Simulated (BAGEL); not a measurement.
# C3H4S (SMILES CC#CS) at B3LYP/6-31G(d) (density fitting with qzvpp-jkfit, spherical functions)

What is the energy change on altering one bond length of C3H4S at B3LYP/6-31G* (density fitting with qzvpp-jkfit, spherical functions)? 

The results are computed with BAGEL 1.2.2.

**1. The system as given**

C3H4S has 8 atoms, charge 0, and is taken as a singlet. SMILES: `CC#CS`. The shape is that of a PBE0-D4/def2-TZVP optimisation.

Bond lengths: C1–C2 1.448 Å, C2–C3 1.206 Å, C3–S4 1.680 Å, C1–H5 1.093 Å, C1–H6 1.093 Å, C1–H7 1.093 Å, S4–H8 1.346 Å. Angles: C1–C2–C3 179.5°, C2–C3–S4 174.9°, C2–C1–H5 110.4°, C2–C1–H6 111.7°, C2–C1–H7 110.9°, C3–S4–H8 97.3°, H5–C1–H6 108.0°, H5–C1–H7 107.6°, H6–C1–H7 108.2°.

**2. A single-point energy at B3LYP/6-31G(d) (density fitting with qzvpp-jkfit, spherical functions)**

job.json reads:

```json
{ "bagel": [

{
  "title": "molecule",
  "basis": "6-31gs.json",
  "df_basis": "qzvpp-jkfit",
  "angstrom": true,
  "geometry": [
    { "atom": "C", "xyz": [    0.110700,    1.396800,   -0.493600 ] },
    { "atom": "C", "xyz": [    0.130100,    0.047800,    0.033000 ] },
    { "atom": "C", "xyz": [    0.139200,   -1.077600,    0.465500 ] },
    { "atom": "S", "xyz": [    0.289800,   -2.617800,    1.120400 ] },
    { "atom": "H", "xyz": [    1.129100,    1.782500,   -0.589400 ] },
    { "atom": "H", "xyz": [   -0.447400,    2.075700,    0.156300 ] },
    { "atom": "H", "xyz": [   -0.346300,    1.421400,   -1.486200 ] },
    { "atom": "H", "xyz": [   -0.913100,   -3.085700,    0.738200 ] }
  ]
},
{
  "title": "ks",
  "xc_func": "b3lyp"
},
{
  "title": "print",
  "file": "orbitals.molden",
  "orbitals": true
}

]}
```

The basis set 6-31G* is read from a file made from the Basis Set Exchange's data (not shown).

The run is started by

```console
$ BAGEL_NUM_THREADS=1 BAGEL job.json > job.out
```

The program printed:

```text
* using 1 threads per process

  ===============================================================
  ===============================================================

  *** Geometry ***

  { "atom" : "C", "xyz" : [      0.209193,      2.639569,     -0.932769 ] },
  { "atom" : "C", "xyz" : [      0.245853,      0.090329,      0.062361 ] },
  { "atom" : "C", "xyz" : [      0.263050,     -2.036369,      0.879668 ] },
  { "atom" : "S", "xyz" : [      0.547643,     -4.946925,      2.117249 ] },
  { "atom" : "H", "xyz" : [      2.133690,      3.368437,     -1.113805 ] },
  { "atom" : "H", "xyz" : [     -0.845463,      3.922505,      0.295364 ] },
  { "atom" : "H", "xyz" : [     -0.654412,      2.686057,     -2.808511 ] },
  { "atom" : "H", "xyz" : [     -1.725509,     -5.831128,      1.394996 ] },

  Number of auxiliary basis functions:      425

  Since a DF basis is specified, we compute 2- and 3-index integrals:
    o Being stored without compression. Storage requirement is 0.016 GB

  Number of basis functions:       68
  Number of electrons      :       38

    * METHOD: MOLECULE                             0.13

  *** Kohn-Sham DFT ***

    * Removing 13398 points whose weight is below 1.00e-10
    * Grid points: 105850

  === Nuclear Repulsion ===
   127.6685375741

       - DIIS with orbital gradients will be used.

  === KS iteration (b3lyp / 6-31gs.json) ===
      0       -464.94856042          0.14453374           0.17
      1       -329.63362195          0.23886164           0.17
      2       -402.53672985          0.12338457           0.17
      3       -474.75203861          0.16346601           0.17
      4       -483.09018584          0.14475482           0.17
      5       -482.93082886          0.14977357           0.17
      6       -484.41184424          0.15140179           0.17
      7       -497.70842815          0.14556273           0.17
      8       -447.24590740          0.12739658           0.17
      9       -502.48318845          0.12170521           0.17
     10       -499.51059847          0.12830335           0.17
     11       -503.67102509          0.14605747           0.17
     12       -486.01035303          0.15820414           0.17
     13       -499.05831720          0.13531916           0.17
     14       -445.83050317          0.14882617           0.17
     15       -497.56436465          0.14653988           0.17
     16       -504.47789479          0.11287895           0.17
     17       -510.01199835          0.08563219           0.17
     18       -509.79677944          0.09160531           0.17
     19       -500.87064074          0.14620196           0.17
     20       -453.46193298          0.19313366           0.17
     21       -514.39237003          0.03818066           0.17
     22       -514.62252169          0.02675185           0.17
     23       -514.80675074          0.01007019           0.17
     24       -514.83545775          0.00174723           0.17
     25       -514.83628774          0.00072153           0.17
     26       -514.83650013          0.00007244           0.17
     27       -514.83650215          0.00001791           0.17
     28       -514.83650235          0.00000531           0.17
     29       -514.83650237          0.00000211           0.17
     30       -514.83650237          0.00000073           0.17
     31       -514.83650237          0.00000016           0.17
     32       -514.83650237          0.00000007           0.17
     33       -514.83650237          0.00000002           0.17
     34       -514.83650237          0.00000000           0.17
    * SCF iteration converged.

    * Permanent dipole moment:
           (    0.335290,    -0.323831,     0.292163) a.u.

    * METHOD: KS                                   6.30

    * METHOD: PRINT                                0.01

  ===============================================================
```

It took 6.6 s on 1 thread of Arm Neoverse V2, shared host; peak memory 0.35 GiB.

**3. The distorted shape**

job.json reads:

```json
{ "bagel": [

{
  "title": "molecule",
  "basis": "6-31gs.json",
  "df_basis": "qzvpp-jkfit",
  "angstrom": true,
  "geometry": [
    { "atom": "C", "xyz": [    0.389765,    1.057331,   -0.818568 ] },
    { "atom": "C", "xyz": [    0.409165,   -0.291669,   -0.291968 ] },
    { "atom": "C", "xyz": [    0.418265,   -1.417069,    0.140532 ] },
    { "atom": "S", "xyz": [    0.568865,   -2.957269,    0.795432 ] },
    { "atom": "H", "xyz": [    1.408165,    1.443031,   -0.914368 ] },
    { "atom": "H", "xyz": [   -0.447400,    2.075700,    0.156300 ] },
    { "atom": "H", "xyz": [   -0.067235,    1.081931,   -1.811168 ] },
    { "atom": "H", "xyz": [   -0.634035,   -3.425169,    0.413232 ] }
  ]
},
{
  "title": "ks",
  "xc_func": "b3lyp"
},
{
  "title": "print",
  "file": "orbitals.molden",
  "orbitals": true
}

]}
```

The basis set 6-31G* is read from a file made from the Basis Set Exchange's data (not shown).

The run is started by

```console
$ BAGEL_NUM_THREADS=1 BAGEL job.json > job.out
```

The program printed:

```text
* using 1 threads per process

  ===============================================================
  ===============================================================

  *** Geometry ***

  { "atom" : "C", "xyz" : [      0.736549,      1.998066,     -1.546869 ] },
  { "atom" : "C", "xyz" : [      0.773210,     -0.551175,     -0.551740 ] },
  { "atom" : "C", "xyz" : [      0.790406,     -2.677872,      0.265567 ] },
  { "atom" : "S", "xyz" : [      1.074999,     -5.588428,      1.503149 ] },
  { "atom" : "H", "xyz" : [      2.661046,      2.726933,     -1.727905 ] },
  { "atom" : "H", "xyz" : [     -0.845463,      3.922505,      0.295364 ] },
  { "atom" : "H", "xyz" : [     -0.127056,      2.044553,     -3.422611 ] },
  { "atom" : "H", "xyz" : [     -1.198153,     -6.472631,      0.780895 ] },

  Number of auxiliary basis functions:      425

  Since a DF basis is specified, we compute 2- and 3-index integrals:
    o Being stored without compression. Storage requirement is 0.016 GB

  Number of basis functions:       68
  Number of electrons      :       38

    * METHOD: MOLECULE                             0.16

  *** Kohn-Sham DFT ***

    * Removing 12782 points whose weight is below 1.00e-10
    * Grid points: 106466

  === Nuclear Repulsion ===
   126.0954660261

       - DIIS with orbital gradients will be used.

  === KS iteration (b3lyp / 6-31gs.json) ===
      0       -465.66372945          0.14277234           0.18
      1       -333.59967373          0.26055928           0.17
      2       -403.78772978          0.12290826           0.17
      3       -473.51297418          0.16744421           0.17
      4       -481.80848401          0.14724107           0.18
      5       -482.49041666          0.14892980           0.17
      6       -482.55254148          0.14883040           0.18
      7       -498.67571483          0.13120855           0.18
      8       -448.37004102          0.12876861           0.18
      9       -507.70804553          0.10061281           0.17
     10       -506.04839833          0.10789790           0.20
     11       -510.31185108          0.08758246           0.18
     12       -498.80043612          0.13291622           0.18
     13       -499.90035724          0.13504209           0.18
     14       -454.73187518          0.19660162           0.18
     15       -511.80100857          0.08466392           0.17
     16       -513.98211371          0.04447486           0.17
     17       -514.72508930          0.01025140           0.17
     18       -514.75313067          0.00628534           0.18
     19       -514.76435754          0.00200621           0.18
     20       -514.76589149          0.00048953           0.18
     21       -514.76590538          0.00045871           0.17
     22       -514.76597612          0.00004980           0.20
     23       -514.76597634          0.00003807           0.18
     24       -514.76597718          0.00000297           0.18
     25       -514.76597719          0.00000071           0.17
     26       -514.76597719          0.00000032           0.18
     27       -514.76597719          0.00000011           0.18
     28       -514.76597719          0.00000010           0.17
     29       -514.76597719          0.00000001           0.18
     30       -514.76597719          0.00000000           0.17
    * SCF iteration converged.

    * Permanent dipole moment:
           (    0.213589,     0.031944,     0.348175) a.u.

    * METHOD: KS                                   5.79

    * METHOD: PRINT                                0.01

  ===============================================================
```

Wall time 6.3 s (1 thread of Arm Neoverse V2, shared host); peak memory 0.35 GiB.

**4. Results**

At B3LYP/6-31G* (density fitting with qzvpp-jkfit, spherical functions):

| quantity | value |
| --- | --- |
| first shape: total energy | -514.83650 Eh |
| first shape: dipole moment | 1.40 D |
| first shape: HOMO energy | -6.02 eV |
| first shape: LUMO energy | 0.20 eV |
| first shape: HOMO–LUMO gap | 6.22 eV |
| distorted shape: total energy | -514.76598 Eh |
| distorted shape: dipole moment | 1.04 D |
| distorted shape: HOMO energy | -6.14 eV |
| distorted shape: LUMO energy | -0.66 eV |
| distorted shape: HOMO–LUMO gap | 5.47 eV |
| energy change with the C1–H6 bond stretched from 1.093 to 1.640 Å | 1.919 eV |

With the C1–H6 bond stretched from 1.093 to 1.640 Å the energy rises by 1.92 eV (185 kJ/mol). The first shape isn't relaxed at this level, so the change isn't measured from a minimum.
